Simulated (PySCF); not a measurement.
Match the calculated data to a structure.

All candidates are C4H5F.

- Polarisability: 55.1 au [wB97X-D/def2-SVPD]
- 1H NMR: chemical shifts (computed TMS as zero) by class: 6.14 (1 H), 5.92 (1 H), 5.52 (1 H), 4.93 (1 H), 4.57 (1 H) ppm [GIAO PBE0/pcSseg-1]
- Dipole: 1.38 D [wB97X-D/def2-SVPD]
- Couplings: largest of the computed one-bond spin–spin couplings (means over like bonds): 19F–13C -325.6, 13C–1H +173.8, 13C–1H +172.3, 13C–1H +171.5, 13C–1H +170.9, 13C–1H +166.3, 13C–13C +93.2, 13C–13C +76.7 Hz [B3LYP/pcJ-1, spin–dipole term left out for some pairs]
- 13C NMR: chemical shifts (computed TMS as zero) by class: 170.8 (1 C), 137.0 (1 C), 124.8 (1 C), 99.9 (1 C) ppm [GIAO PBE0/pcSseg-1]
- Valence photoelectron: vertical ionisation energy: 9.12 eV [ΔSCF wB97X-D/def2-SVPD]
- UV, first state: lowest singlet excitation: 5.87 eV (211 nm, f = 0.668) [TDDFT wB97X-D/def2-SVPD]
- Rotational structure: rotational constants A, B, C: 10.067, 4.280, 3.003 GHz [PBE0-D3(BJ)/def2-SVP]

The electronic properties come from PySCF, for the isolated species, density fitting. Levels stand in brackets. Geometry: PBE0-D3(BJ)/def2-SVP, one conformer, isolated molecule. NMR classes are plain means over equivalent atoms (diastereotopic ones count apart unless rotation or inversion swaps them), as if these changed places fast.

Question: Which candidate is it?
A. `F[C@H]1[C@H]2C[C@@H]12`
B. `F[C@H]1C=CC1`
C. `FCC1=CC1`
D. `C=CC(=C)F`
E. `C=C1C[C@@H]1F`

Answer: D. It is `C=CC(=C)F`. Numbering: `[CH2:1]=[CH:2][C:3](=[CH2:4])[F:5]`. Its formula, C4H5F, gives 2 degrees of unsaturation: 0 rings and 2 π bonds in the structure found. 4 carbons fall into 4 classes; from least to most shielded: vinylic C–F carbon [C3] (170.8 ppm), alkene CH carbon [C2] (137.0 ppm), terminal =CH2 carbon [C1] (124.8 ppm), terminal =CH2 carbon [C4] (99.9 ppm). Hydrogen classes from least to most shielded: 1 H on an alkene CH carbon, C2 (6.14 ppm), 1 H on a terminal =CH2 carbon, C1 (5.92 ppm), 1 H on a terminal =CH2 carbon, C1 (5.52 ppm), 1 H on a terminal =CH2 carbon, C4 (4.93 ppm), 1 H on a terminal =CH2 carbon, C4 (4.57 ppm). The couplings run between: -325.6 Hz, vinyl fluorine [F5] and vinylic C–F carbon [C3]; +173.8 Hz, terminal =CH2 carbon [C4] and its hydrogen; +172.3 Hz, terminal =CH2 carbon [C4] and its hydrogen; +171.5 Hz, terminal =CH2 carbon [C1] and its hydrogen; +170.9 Hz, terminal =CH2 carbon [C1] and its hydrogen; +166.3 Hz, alkene CH carbon [C2] and its hydrogen; +93.2 Hz, vinylic C–F carbon [C3] and terminal =CH2 carbon [C4]; +76.7 Hz, terminal =CH2 carbon [C1] and alkene CH carbon [C2]. The first electron is taken from the HOMO, whose largest Löwdin shares are 0.29 on a terminal =CH2 carbon, 0.21 on a terminal =CH2 carbon, 0.20 on the vinylic C–F carbon and 0.15 on the alkene CH carbon. The optimised geometry has point group Cs and is an asymmetric top.

The others, at the same levels:
- `F[C@H]1C=CC1` fails: its computed 13C shifts are 148.4 (1 C), 148.3 (1 C), 87.6 (1 C), 42.5 (1 C) ppm, 1H shifts are 6.48 (1 H), 6.45 (1 H), 5.23 (1 H), 2.82 (1 H), 2.77 (1 H) ppm and lowest singlet excitation is 7.05 eV (176 nm, f = 0.170) (against 5.87 eV).
- `FCC1=CC1` fails: its computed 13C shifts are 124.3 (1 C), 109.0 (1 C), 82.5 (1 C), 10.3 (1 C) ppm, 1H shifts are 7.01 (1 H), 5.53 (2 H), 1.28 (2 H) ppm and lowest singlet excitation is 6.52 eV (190 nm, f = 0.128) (against 5.87 eV).
- `F[C@H]1[C@H]2C[C@@H]12` fails: it has 3 carbon classes against 4; its computed 13C shifts are 91.7 (1 C), 26.3 (1 C), 13.0 (2 C) ppm, 1H shifts are 5.09 (1 H), 1.93 (1 H), 1.90 (2 H), 1.63 (1 H) ppm and rotational constant A is 11.388 GHz (against 10.067 GHz).
- `C=C1C[C@@H]1F` fails: its computed 13C shifts are 139.9 (1 C), 118.7 (1 C), 67.0 (1 C), 14.3 (1 C) ppm, 1H shifts are 6.29 (1 H), 6.02 (1 H), 4.63 (1 H), 1.51 (1 H), 1.40 (1 H) ppm and lowest singlet excitation is 6.20 eV (200 nm, f = 0.001) (against 5.87 eV).

Each candidate is one conformer, not necessarily the lowest. The conformers computed, where there is a choice (atom-mapped SMILES and torsion angles):
- `[CH2:1]=[CH:2][C:3](=[CH2:4])[F:5]`: C1–C2–C3–C4 180°
- `[F:1][CH2:2][C:3]1=[CH:4][CH2:5]1`: F1–C2–C3–C4 0°

One-bond C–F couplings are unscaled; at this level they come out some 30 % too large in size.

Wall-clock times with 10 atoms in the input: PBE0/pcSseg-1 NMR shielding (5 runs), 5.8 to 6.6 s each; B3LYP/pcJ-1 indirect spin-spin coupling, 15 s; TDDFT wB97X-D/def2-SVPD (4 runs), 20 to 70 s each; PBE0-D3(BJ)/def2-SVP geometry optimisation (2 runs), 21 to 27 s each. They ran on one thread of Arm Neoverse V1 (where recorded). Each time covers all that its run computed. Some hosts were shared, so the times are rough.
